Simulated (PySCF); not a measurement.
The vertical singlet excitations below were computed for one of the candidates. Method: TDDFT PBE0/def2-SVPD, vertical, gas phase, core orbitals frozen in the response in PySCF. Geometries: GFN2-xTB, one conformer each.

```
state  E (eV)       f
   S1    6.72  0.0014
   S2    6.97  0.0022
   S3    6.98  0.0084
   S4    7.51   0.050
   S5    7.56   0.043
   S6    8.18   0.026
```

Problem. Which structure fits? All have the formula C6H10.
A. `C#C[C@@H](C)CC`
B. `C=CC1(C)CC1`
C. `C=C=CCCC`
D. `CC=C=CCC`

Solution. A. Its S1, at 6.72 eV, is the highest among the candidates; the nearest of the others has S1 at 6.39 eV. S1 is HOMO-1→LUMO (29%), HOMO→LUMO+1 (15%), HOMO-1→LUMO+2 (14%). Löwdin shares by element: HOMO (one of a set within 0.03 eV) carbon 90% or more; LUMO carbon 33% or more, hydrogen 10% or more (atoms not listed hold the other 57%). At the same level the other candidates give, for their lowest levels:
- `C=CC1(C)CC1`: 6.39 eV (f 0.243); 6.66 eV (f 0.051); 7.15 eV (f 0.002); 7.22 eV (f 0.002); 7.32 eV (f 0.002); T1 4.09 eV; HOMO -6.84, LUMO 0.19 eV
- `CC=C=CCC`: 5.84 eV (f 0.000); 6.07 eV (f 0.001); 6.78 eV (f 0.039); 6.90 eV (f 0.155); 7.18 eV (f 0.036); T1 4.56 eV; HOMO -7.08, LUMO 0.41 eV
- `C=C=CCCC`: 5.76 eV (f 0.000); 6.35 eV (f 0.000); 6.97 eV (f 0.007); 7.11 eV (f 0.006); 7.34 eV (f 0.185); T1 4.60 eV; HOMO -7.20, LUMO 0.33 eV

Shape of the structure used: `[CH:1]#[C:2][C@@H:3]([CH3:4])[CH2:5][CH3:6]`: C2–C3–C5–C6 64°.
Triplets come from the Tamm–Dancoff approximation.

Run times: 4 timed runs behind this (TDDFT PBE0/def2-SVPD; inputs of 16 atoms) took 18 to 50 s of wall time each, on one thread of various Arm Neoverse and Intel Xeon processors. The hosts were shared with other jobs, which can slow a run.
